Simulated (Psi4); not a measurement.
C2H2Cl (SMILES [CH-]=CCl), charge -1, singlet, at the geometry of the source list (a gas-phase anion, which may not be bound at this level). Base run: HF/6-31G** (Psi4).

The Psi4 input:
```
memory 2 GB

molecule {
-1 1
C    -0.30653300   -0.14551000    0.00000000
C     0.99669000    0.12698100    0.00000000
Cl   -0.93808800   -1.75650600    0.00000000
H    -1.07763100    0.61543700    0.00000000
H     1.32556300    1.15959900    0.00000000
}

set {
  basis 6-31g**
  stability_analysis check
  scf_type pk
}

energy('scf')
print_variables()
```

The bond that is stretched is that between atoms 3 and 1. A test that says stable can miss a lower solution.

Variants of this job, named by their change:

```json
[
 {"change": "base", "ΔE vs base (eV)": "0.00", "<S^2>": "0.000"},
 {"change": "stability_analysis = follow; reference = uhf", "ΔE vs base (eV)": "0.00", "<S^2>": "0.000"},
 {"change": "bond × 1.25", "ΔE vs base (eV)": "0.27", "<S^2>": "0.000"},
 {"change": "stability_analysis = follow; reference = uhf; bond × 1.25", "ΔE vs base (eV)": "0.27", "<S^2>": "0.000"},
 {"change": "bond × 1.5", "ΔE vs base (eV)": "0.77", "<S^2>": "0.000"},
 {"change": "stability_analysis = follow; reference = uhf; bond × 1.5", "ΔE vs base (eV)": "-0.31", "<S^2>": "1.201"},
 {"change": "bond × 1.8", "ΔE vs base (eV)": "1.05", "<S^2>": "0.000"},
 {"change": "stability_analysis = follow; reference = uhf; bond × 1.8", "ΔE vs base (eV)": "-0.52", "<S^2>": "1.228"},
 {"change": "bond × 2.2", "ΔE vs base (eV)": "1.18", "<S^2>": "0.000"},
 {"change": "stability_analysis = follow; reference = uhf; bond × 2.2", "ΔE vs base (eV)": "-0.57", "<S^2>": "1.236"},
 {"change": "bond × 3.0", "ΔE vs base (eV)": "1.21", "<S^2>": "0.000"},
 {"change": "stability_analysis = follow; reference = uhf; bond × 3.0", "ΔE vs base (eV)": "-0.57", "<S^2>": "1.237"}
]
```

Psi4 reported an instability in these rows: stability_analysis = follow; reference = uhf; bond × 1.5; stability_analysis = follow; reference = uhf; bond × 1.8; stability_analysis = follow; reference = uhf; bond × 2.2; stability_analysis = follow; reference = uhf; bond × 3.0 (restricted rows aren't judged here).

A gas-phase anion may not be bound at this level; its values then depend on the basis.

Where a bond breaks into two radicals, a solution with restricted orbitals usually stops being the lowest and lies too high; an unrestricted one lies lower at the price of spin contamination, which <S^2> shows.
